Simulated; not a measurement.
A nudged elastic band was laid between two geometries of C$_{2}$H$_{2}$N$_{2}$ (6 atoms, charge 0, multiplicity 1).

Theory: RKS B3LYP/def2-SVP.

* movable images: 9
* climbing image: yes
* spring: 5.0 eV/Å²
* optimiser: quadratic models (default)
* start path: IDPP
* force threshold: 0.03 eV/Å
* iteration limit: 60
* end points: relaxed

Image 0:

```xyz
6
Properties=species:S:1:pos:R:3
C -0.379 0.861 -0.193
N -0.538 -0.405 -0.196
C 0.416 -1.242 0.225
N 1.165 -2.067 0.566
H 0.542 1.363 0.148
H -1.205 1.490 -0.550
```

Image 10:

```xyz
6
Properties=species:S:1:pos:R:3
C -0.074 0.954 -0.078
N 0.654 -0.039 0.256
C 0.222 -1.301 0.154
N -0.043 -2.435 0.110
H 0.341 1.964 0.031
H -1.100 0.857 -0.472
```

**Question.** What changes between the two ends?

**Answer.** No bond is made or broken. The dihedral H6–C1–N2–C3 changes from -180 to 0° by way of a nearly straight angle C1–N2–C3 (up to 180°), not by a turn about the bond. The two ends are copies of one structure, up to a mirror image or an exchange of like atoms.

**Question.** Give the energies along the band, and the barrier.

**Answer.** The forces met the threshold. The highest image is number 5 of 0 to 10, 54.8 kJ/mol above the ends, which have the same energy within 2 meV. A vibrational analysis at the climbing image gives one clearly imaginary mode, 348i cm⁻¹: a first-order saddle point.

```csv
image,path coordinate (Å),energy (kJ/mol),angle C1–N2–C3 (°)
0,0.00,0.0,122
1,0.23,3.4,128
2,0.46,13.2,136
3,0.69,28.7,147
4,0.92,46.2,161
5,1.14,54.8,180
6,1.37,46.1,161
7,1.60,28.5,146
8,1.83,13.0,136
9,2.06,3.3,128
10,2.29,0.0,122
```

**Question.** What is the geometry of the highest image?

**Answer.** 
```xyz
6
Properties=species:S:1:pos:R:3:forces:R:3
C -0.250 1.010 -0.151 0.00 0.00 -0.01
N 0.049 -0.192 0.026 -0.01 0.01 0.02
C 0.350 -1.416 0.211 0.01 -0.02 -0.01
N 0.628 -2.546 0.381 0.00 0.01 0.00
H 0.459 1.828 0.083 0.00 0.00 0.00
H -1.237 1.315 -0.550 0.00 0.00 0.00
```

**Question.** What are the harmonic wavenumbers there?

**Answer.** 348i, 244, 448, 581, 972, 1067, 1181, 1526, 1921, 2307, 2986, 3068 cm⁻¹.

Time of the run: 2.6 min on 1 thread of Intel(R) Xeon(R) Processor @ 2.70GHz, on a shared host, peak memory 0.13 GiB.
